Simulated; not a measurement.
**Relaxing Y2Tl**

Method: DFT PBE, scalar-relativistic, plane waves, PAW. Cutoff 420 eV, Γ-centred k mesh, Gaussian smearing, no spin polarisation in the final step.

The start puts Y2Tl on the cubic Laves (C15) structure type (Fd-3m, No. 227), with Tl in place of Mg, Y in place of Cu, at a guessed volume.

```yaml
crystal:
  lattice:
    - [0.00000, 4.36623, 4.36623]
    - [4.36623, 0.00000, 4.36623]
    - [4.36623, 4.36623, 0.00000]
  atoms:
    - { symbol: Y, position: [0.62500, 0.62500, 0.62500] }
    - { symbol: Y, position: [0.12500, 0.62500, 0.62500] }
    - { symbol: Y, position: [0.62500, 0.62500, 0.12500] }
    - { symbol: Y, position: [0.62500, 0.12500, 0.62500] }
    - { symbol: Tl, position: [0.00000, 0.00000, 0.00000] }
    - { symbol: Tl, position: [0.25000, 0.25000, 0.25000] }
```

Cell and atoms relax at zero pressure; the relaxation can't lower the symmetry of the start. After a coarse first stage the cell is made exact in the group found at 0.06 Å.

Energies over the elements count from the elements' standard structures at the same level, with no empirical corrections.

**Question.** What does it relax into?

**Answer.** It keeps Fd-3m (No. 227). The result has the cubic Laves (C15) structure. Conventional cell: a = 9.050 Å. Around Y lie 6 Y at 3.20 Å and 6 Tl at 3.75 Å; Tl has 12 Y at 3.75 Å and 4 Tl at 3.92 Å.

```
Y Tl
1.0
     0.00000    4.52521    4.52521
     4.52521    0.00000    4.52521
     4.52521    4.52521    0.00000
Y Tl
4 2
Direct
  0.62500 0.62500 0.62500
  0.12500 0.62500 0.62500
  0.62500 0.62500 0.12500
  0.62500 0.12500 0.62500
  0.00000 0.00000 0.00000
  0.25000 0.25000 0.25000
```

**Question.** What are its volume, energy, density and gap?

**Answer.** The volume per atom is 30.89 Å³, the density is 6.85 g/cm³ and the energy over the elements is 0.23 eV/atom. The gap on the 8×8×8 mesh is 0 eV (a metal).

The final run used a 8×8×8 mesh on its 6-atom cell and 0.10 eV smearing. For metals, differences of a few meV/atom aren't resolved. Spin–orbit coupling is left out. A structure relaxed within its symmetry needn't be a true minimum. The steps took of the order of 40 core-seconds in all.

Cost: 3 runs of about 0.68 core-minutes in all, on Arm Neoverse V2 (shared hosts).